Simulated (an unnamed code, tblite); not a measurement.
Isomers of C4⁻ (doublet), found by a short tight-binding search and relaxed with PBE-D4/def2-TZVPD in the unnamed code.

The xTB rows come from tblite. Correlated methods freeze 4 core orbitals.

Run but left out: HF/def2-TZVPD, HF/def2-TZVPPD (B: a determinant that CCSD turns far, T1 0.047); MP2/def2-TZVPPD (B: ⟨S²⟩ 1.03, where a pure state has 0.75).

A: At PBE-D4/def2-TZVPD, r2SCAN-D4/def2-TZVPD the highest occupied level of the charge -1 doublet lies above zero (up to 0.58 eV). It is a level of α spin, whose loss leaves a singlet; that state wasn't run at this geometry and level. The electron is either unbound and held by the finite basis, or the level is raised by self-interaction error. B: At CCSD(T)/def2-TZVPPD T1 of the charge -1 doublet is large (up to 0.047), so the single-reference result is doubtful. At CCSD(T)/def2-TZVPPD the charge -1 doublet is spin-contaminated (final ⟨S²⟩ up to 1.03, 0.75 for a pure state).

Other spin states were run for one of them alone.

A:

```tsv
atom	x (Å)	y (Å)	z (Å)
C1	-0.225	0.224	0.660
C2	0.225	-0.224	-0.660
C3	-1.093	-0.611	-0.165
C4	1.093	0.611	0.165
```

B:

```xyz
4

C     0.326    0.552   -0.194
C    -0.952   -1.610    0.565
C     0.952    1.610   -0.565
C    -0.326   -0.552    0.194
```

Task: Estimate which lies lowest at each level, and how far above it the others are (kJ/mol).

Result: 
```
                  level      A    B
               GFN1-xTB  240.5  0.0
               GFN2-xTB  246.8  0.0
      PBE-D4/def2-TZVPD  137.6  0.0
   r2SCAN-D4/def2-TZVPD  132.5  0.0
     PBE0-D4/def2-TZVPD  126.2  0.0
CAM-B3LYP-D4/def2-TZVPD  161.1  0.0
       CCSD/def2-TZVPPD  140.3  0.0
    CCSD(T)/def2-TZVPPD  136.0  0.0
```
Point groups (tolerance 0.1 Å): A D2h, B D∞h. Lower isomers may exist.

Cost (inputs of 4 atoms), wall time on Arm Neoverse V1: PBE0-D4/def2-TZVPD single point in the unnamed code (2 runs), 1.2 to 6 s each on 4 threads; CAM-B3LYP-D4/def2-TZVPD single point in the unnamed code (2 runs), 1.6 to 7.5 s each on 4 threads; CCSD(T)/def2-TZVPPD single point in the unnamed code (2 runs), 13 to 32 s each on 4 threads. The hosts were shared with other jobs. The unnamed code was a development build.
